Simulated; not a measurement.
System: black phosphorus. Method: G0W0@HSE06 (plane waves, hard PAW, contour deformation).

The same calculation (at the measured cell, 18.972 Å³/atom) with different numerical settings; throughout: k mesh 2×2×2:

```
run  response cutoff (eV)  empty bands  quasiparticle gap on the mesh (eV)  quasiparticle gap at Γ (eV)   rough time
---  --------------------  -----------  ----------------------------------  ---------------------------  -----------
1                     100          317                               0.099                        2.378   2 core-min
2                     150          582                               0.042                        2.395   5 core-min
3                     200          895                               0.016                        2.399  20 core-min
4                     250         1251                               0.004                        2.401  40 core-min
5                     300         1645                              -0.004                        2.401  50 core-min
```

In the column quasiparticle gap on the mesh (eV) the first row differs from the last by +0.103 and the next to last by +0.008.

The last row is no converged limit: other settings stay fixed, and the 2×2×2 k mesh is coarse. Black phosphorus is a semiconductor, so the nearly vanishing gap is not to be read as its true gap; the table shows only the effect of the response cutoff and the bands that go with it.

Both band edges lie at the same k-point, so the negative gap means that the highest filled and lowest empty HSE06 states swap order there.

Note: GW on a hybrid start was not checked against another program.

The program is a quantum-chemistry and plane-wave code.
